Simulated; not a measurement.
Basis-set extrapolation for `C#CCCN` (PBE0-D4/def2-TZVP geometry, frozen core, the Gaussian-basis code of the program). Multiplicity 1, RHF reference.

```
                      def2-TZVPP   def2-QZVPP
                 HF  -210.008014  -210.017670
    MP2 correlation    -0.861422    -0.917907
CCSD(T) correlation    -0.936469      not run
```

Energies in hartree. Use E(X) = E(∞) + A·exp(−7.88·√X) for Hartree–Fock and E(X) = E(∞) + B·X^(−2.97) for correlation, with X = 3 and 4, and add CCSD(T) minus MP2 of the smaller set to the MP2 limit.

Task: What is the CCSD(T) energy at the basis-set limit?

Result: HF limit: -210.017670 + (-0.009656) × 0.13774 = -210.01900. MP2 limit: -0.917907 + (-0.056485) × 0.74074 = -0.95975. Higher-order term: -0.936469 − (-0.861422) = -0.07505. Total: -211.05380 hartree, 68.6 kcal/mol below CCSD(T)/def2-TZVPP.

Wall times of runs on this molecule (12 atoms): PBE0-D4/def2-TZVPP single point, 3.8 s; CCSD(T)/def2-TZVPP single point, 3.6 min. They ran on 4 threads of Arm Neoverse N1. The hosts were shared, so the times are rough. The program was a development build.
